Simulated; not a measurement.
Ligand exchange: BH(CH3)F + NaSH → BH(CH3)(SH) + NaF

Species: BH(CH3)F, singlet; NaSH `[Na][SH]`, singlet; BH(CH3)(SH), singlet; NaF, singlet. The partners trade F for SH: B–F and Na–SH bonds give way to B–SH and Na–F.

Shapes, held fixed at every level: PBE0-D4/def2-TZVP. Flexible molecules stand in one conformer, not always the lowest. Programs: an electronic-structure code. The zero-point and thermal change to 298 K, harmonic and unscaled (PBE0-D4/def2-TZVP), is +1.9 kJ/mol.

(1) Estimate ΔH(298 K) of this reaction.

## Answers

(1) The highest level, CCSD(T)/def2-TZVPP, gives ΔH(298 K) = +56.8 kJ/mol; the levels span +50.8 to +85.1. The column of differences is taken from that level and isn't an error. No measured value is set beside it here. Correlated rows may include outer-core shells of Na, which these sets cover unevenly. Core time is wall time times threads, on shared x86 and Arm servers, and rough.

```tsv
level	kind	ΔH(298 K) (kJ/mol)	less CCSD(T)/def2-TZVPP	core time (sum over the molecules)
HF/def2-TZVPP	Hartree–Fock	+85.1	+28.3	–
r2SCAN-D4/def2-TZVPP	meta-GGA	+50.8	-6.0	16 s
BHLYP-D4/def2-TZVPP	global hybrid	+63.2	+6.4	8.9 s
PBE0-D4/def2-TZVPP	global hybrid	+52.1	-4.7	9.7 s
r2SCAN0-D4/def2-TZVPP	global hybrid	+56.7	-0.1	15 s
wB97M-V/def2-TZVPP	range-separated hybrid	+57.6	+0.8	36 s
CCSD(T)/def2-TZVPP	coupled cluster or CI	+56.8	0.0	75 s
```

Run times: 28 timed runs behind this (inputs of 2 to 8 atoms) needed 0.35 to 62 s of wall time each (median 2 s), on 2 threads of AMD EPYC 7R13 (where recorded). Among them: BHLYP-D4/def2-TZVPP single point (4 runs), 0.4 to 2 s each; PBE0-D4/def2-TZVP vibrational analysis (4 runs), 3.3 to 62 s each. The times give a sense of scale, and aren't a controlled comparison. Some hosts were shared, and the program was a development build.
